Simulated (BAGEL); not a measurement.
**C2H3O2 (SMILES [CH2]C(=O)O) at UHF/3-21G (density fitting with qzvpp-jkfit)**

What is the energy change on altering one bond length of C2H3O2 at UHF/3-21G (density fitting with qzvpp-jkfit)? 

The calculation is run with BAGEL 1.2.2.

### 1 The molecule

C2H3O2 has 7 atoms, charge 0, and is taken as a doublet. SMILES: `[CH2]C(=O)O`. The shape is that of a PBE0-D4/def2-TZVP optimisation.

Bond lengths: C1–C2 1.441 Å, C2–O3 1.211 Å, C2–O4 1.350 Å, C1–H5 1.080 Å, C1–H6 1.081 Å, O4–H7 0.967 Å. Angles: C1–C2–O3 124.6°, C1–C2–O4 112.9°, O3–C2–O4 122.4°, C2–C1–H5 118.0°, C2–C1–H6 121.1°, C2–O4–H7 106.3°, H5–C1–H6 120.9°.

### 2 The energy at UHF/3-21G (density fitting with qzvpp-jkfit)

The input, hf.json:

```json
{ "bagel": [

{
  "title": "molecule",
  "basis": "3-21g",
  "df_basis": "qzvpp-jkfit",
  "angstrom": true,
  "geometry": [
    { "atom": "C", "xyz": [   -0.514300,    0.928600,    0.016900 ] },
    { "atom": "C", "xyz": [   -0.023600,   -0.417400,   -0.139200 ] },
    { "atom": "O", "xyz": [   -0.630900,   -1.312700,   -0.683900 ] },
    { "atom": "O", "xyz": [    1.205900,   -0.593500,    0.390500 ] },
    { "atom": "H", "xyz": [   -1.492200,    1.160900,   -0.377700 ] },
    { "atom": "H", "xyz": [    0.077200,    1.684500,    0.513800 ] },
    { "atom": "H", "xyz": [    1.439200,   -1.518500,    0.234100 ] }
  ]
},
{
  "title": "uhf",
  "charge": 0,
  "nopen": 1
},
{
  "title": "print",
  "file": "orbitals.molden",
  "orbitals": true
}

]}
```

Launch:

```
$ BAGEL_NUM_THREADS=1 BAGEL hf.json > hf.out
```

Standard output:

```text
* using 1 threads per process

  ===============================================================
  ===============================================================

  *** Geometry ***

  { "atom" : "C", "xyz" : [     -0.971886,      1.754800,      0.031936 ] },
  { "atom" : "C", "xyz" : [     -0.044598,     -0.788772,     -0.263050 ] },
  { "atom" : "O", "xyz" : [     -1.192228,     -2.480643,     -1.292384 ] },
  { "atom" : "O", "xyz" : [      2.278821,     -1.121552,      0.737938 ] },
  { "atom" : "H", "xyz" : [     -2.819849,      2.193783,     -0.713750 ] },
  { "atom" : "H", "xyz" : [      0.145887,      3.183244,      0.970941 ] },
  { "atom" : "H", "xyz" : [      2.719694,     -2.869549,      0.442385 ] },

  Number of auxiliary basis functions:      358

  Since a DF basis is specified, we compute 2- and 3-index integrals:
    o Being stored without compression. Storage requirement is 0.005 GB

  Number of basis functions:       42
  Number of electrons      :       31

    * METHOD: MOLECULE                             0.07

  *** Open-shell HF ***

  === Nuclear Repulsion ===
   113.9257023441

      * DIIS with orbital gradients will be used.

  === UHF iteration (3-21g) ===
      0       -225.72923245          0.06764800           0.02
      1       -225.83974623          0.04684296           0.02
      2       -225.87448255          0.03226129           0.02
      3       -225.90619440          0.00282079           0.02
      4       -225.90728381          0.00132122           0.02
      5       -225.90823055          0.00079776           0.02
      6       -225.90900176          0.00049626           0.02
      7       -225.90957183          0.00038612           0.02
      8       -225.91005265          0.00022200           0.02
      9       -225.91023221          0.00010284           0.02
     10       -225.91022785          0.00003717           0.02
     11       -225.91023708          0.00002233           0.02
     12       -225.91023920          0.00000921           0.02
     13       -225.91023951          0.00000416           0.02
     14       -225.91023962          0.00000186           0.02
     15       -225.91023963          0.00000064           0.02
     16       -225.91023964          0.00000024           0.02
     17       -225.91023964          0.00000011           0.02
     18       -225.91023964          0.00000005           0.02
     19       -225.91023964          0.00000004           0.02
     20       -225.91023964          0.00000002           0.02
     21       -225.91023964          0.00000001           0.02
    * SCF iteration converged.

    * S^2 (UHF) is 0.8502

    * Permanent dipole moment:
           (   -0.190623,    -0.383590,    -0.200517) a.u.

    * METHOD: UHF                                  0.54

    * METHOD: PRINT                                0.00

  ===============================================================
```

It took 0.76 s on 1 thread of Arm Neoverse V2, shared host.

### 3 The distorted shape

The input, hf.json:

```json
{ "bagel": [

{
  "title": "molecule",
  "basis": "3-21g",
  "df_basis": "qzvpp-jkfit",
  "angstrom": true,
  "geometry": [
    { "atom": "C", "xyz": [      -0.691770,       0.701804,      -0.132187 ] },
    { "atom": "C", "xyz": [      -0.201070,      -0.644196,      -0.288287 ] },
    { "atom": "O", "xyz": [      -0.808370,      -1.539496,      -0.832987 ] },
    { "atom": "O", "xyz": [       1.028430,      -0.820296,       0.241413 ] },
    { "atom": "H", "xyz": [      -1.669670,       0.934104,      -0.526787 ] },
    { "atom": "H", "xyz": [       0.077200,       1.684500,       0.513800 ] },
    { "atom": "H", "xyz": [       1.261730,      -1.745296,       0.085013 ] }
  ]
},

{
  "title": "uhf",
  "charge": 0,
  "nopen": 1
},

{
  "title": "print",
  "file": "orbitals.molden",
  "orbitals": true
}

]}
```

Launch:

```
$ BAGEL_NUM_THREADS=1 BAGEL hf.json > hf.out
```

Standard output:

```text
* using 1 threads per process

  ===============================================================
  ===============================================================

  *** Geometry ***

  { "atom" : "C", "xyz" : [     -1.307256,      1.326217,     -0.249797 ] },
  { "atom" : "C", "xyz" : [     -0.379967,     -1.217354,     -0.544783 ] },
  { "atom" : "O", "xyz" : [     -1.527598,     -2.909226,     -1.574117 ] },
  { "atom" : "O", "xyz" : [      1.943451,     -1.550135,      0.456204 ] },
  { "atom" : "H", "xyz" : [     -3.155219,      1.765201,     -0.995483 ] },
  { "atom" : "H", "xyz" : [      0.145887,      3.183244,      0.970941 ] },
  { "atom" : "H", "xyz" : [      2.384324,     -3.298131,      0.160651 ] },

  Number of auxiliary basis functions:      358

  Since a DF basis is specified, we compute 2- and 3-index integrals:
    o Being stored without compression. Storage requirement is 0.005 GB

  Number of basis functions:       42
  Number of electrons      :       31

    * METHOD: MOLECULE                             0.07

  *** Open-shell HF ***

  === Nuclear Repulsion ===
   112.8455413168

      * DIIS with orbital gradients will be used.

  === UHF iteration (3-21g) ===
      0       -225.67776408          0.06756778           0.02
      1       -225.78919356          0.04763536           0.02
      2       -225.82546322          0.03305774           0.02
      3       -225.85915414          0.00297011           0.02
      4       -225.86055535          0.00143728           0.02
      5       -225.86177919          0.00082132           0.02
      6       -225.86271956          0.00049273           0.02
      7       -225.86337267          0.00038105           0.02
      8       -225.86384333          0.00023511           0.02
      9       -225.86404482          0.00011051           0.02
     10       -225.86403425          0.00003934           0.02
     11       -225.86405504          0.00002303           0.02
     12       -225.86406697          0.00001199           0.02
     13       -225.86407161          0.00000716           0.02
     14       -225.86407514          0.00000446           0.02
     15       -225.86407665          0.00000224           0.02
     16       -225.86407717          0.00000095           0.02
     17       -225.86407724          0.00000047           0.02
     18       -225.86407728          0.00000023           0.02
     19       -225.86407728          0.00000017           0.02
     20       -225.86407728          0.00000012           0.02
     21       -225.86407728          0.00000006           0.02
     22       -225.86407728          0.00000003           0.02
     23       -225.86407728          0.00000002           0.02
     24       -225.86407728          0.00000001           0.02
     25       -225.86407728          0.00000001           0.02
    * SCF iteration converged.

    * S^2 (UHF) is 0.8704

    * Permanent dipole moment:
           (   -0.187905,    -0.358319,    -0.191955) a.u.

    * METHOD: UHF                                  0.65

    * METHOD: PRINT                                0.00

  ===============================================================
```

Wall time 0.86 s (1 thread of Arm Neoverse V2, shared host).

### 4 Outcome

Level: UHF/3-21G (density fitting with qzvpp-jkfit).

| quantity | value |
| --- | --- |
| first shape: total energy | -225.91024 Eh |
| first shape: dipole moment | 1.20 D |
| first shape: ⟨S²⟩ | 0.850 |
| distorted shape: total energy | -225.86408 Eh |
| distorted shape: dipole moment | 1.14 D |
| distorted shape: ⟨S²⟩ | 0.870 |
| energy change with the C1–H6 bond stretched from 1.081 to 1.405 Å | 1.256 eV |

With the C1–H6 bond stretched from 1.081 to 1.405 Å the energy rises by 1.26 eV (121 kJ/mol). The first shape isn't relaxed at this level, so the change isn't measured from a minimum. ⟨S²⟩ (first shape) is 0.85 where a pure doublet has 0.75: the reference is spin-contaminated. ⟨S²⟩ (distorted shape) is 0.87 where a pure doublet has 0.75: the reference is spin-contaminated.
